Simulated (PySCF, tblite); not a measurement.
Species: C₅H₈O.
SMILES with atom numbers: `[CH3:1]/[CH:2]=[C:3](/[CH3:4])[CH:5]=[O:6]` (hydrogens: H7, H8, H9 on C1; H10 on C2; H11, H12, H13 on C4; H14 on C5)

Structure optimised with GFN2-xTB, isolated species.

Question: Give the optimised bond lengths and angles.

Answer: 
```json
{"bond": "C1–C2", "length (Å)": "1.485"}
{"bond": "C2=C3", "length (Å)": "1.343"}
{"bond": "C3–C4", "length (Å)": "1.501"}
{"bond": "C3–C5", "length (Å)": "1.463"}
{"bond": "C5=O6", "length (Å)": "1.208"}
{"bond": "C1–H7, C1–H8, C1–H9", "length (Å)": "1.089"}
{"bond": "C2–H10", "length (Å)": "1.084"}
{"bond": "C4–H11, C4–H12, C4–H13", "length (Å)": "1.088"}
{"bond": "C5–H14", "length (Å)": "1.110"}
```

Bonds in one row agree within 0.01 Å and their mean is given. A selection of angles:
```json
{"angle": "C2–C1–H7", "degrees": "110.8"}
{"angle": "C2–C1–H8", "degrees": "109.7"}
{"angle": "H7–C1–H8", "degrees": "108.5"}
{"angle": "H7–C1–H9", "degrees": "110.1"}
{"angle": "C1–C2–C3", "degrees": "126.2"}
{"angle": "C1–C2–H10", "degrees": "115.9"}
{"angle": "C3–C2–H10", "degrees": "118.0"}
{"angle": "C2–C3–C4", "degrees": "121.9"}
{"angle": "C2–C3–C5", "degrees": "122.6"}
{"angle": "C4–C3–C5", "degrees": "115.5"}
{"angle": "C3–C4–H11", "degrees": "110.2"}
{"angle": "C3–C4–H13", "degrees": "111.1"}
{"angle": "H11–C4–H12", "degrees": "107.8"}
{"angle": "H11–C4–H13", "degrees": "108.6"}
{"angle": "C3–C5–O6", "degrees": "127.0"}
{"angle": "C3–C5–H14", "degrees": "112.9"}
{"angle": "O6–C5–H14", "degrees": "120.1"}
```

Torsions: C1–C2–C3–C4 179° (antiperiplanar); C2–C3–C5–O6 -7° (synperiplanar). The mirror-image conformer, all signs reversed, is as good.

The C–C distances run from 1.343 Å (C2=C3, drawn double) to 1.501 Å (C3–C4, drawn single), a spread of 0.158 Å. Of the pairs four or more bonds apart, O6···H9 is among the closest relative to their van der Waals radii: 2.31 Å, 85 % of the sum of Bondi's values.

GFN2-xTB frequencies show an imaginary mode (25i cm⁻¹), so the point is no minimum at that level.

All values are computed, not measured.

Cost: one of the runs behind this, the PBE0/pcSseg-1 NMR shielding run (14 atoms in its input), needed 15 s on one thread (processor not recorded).
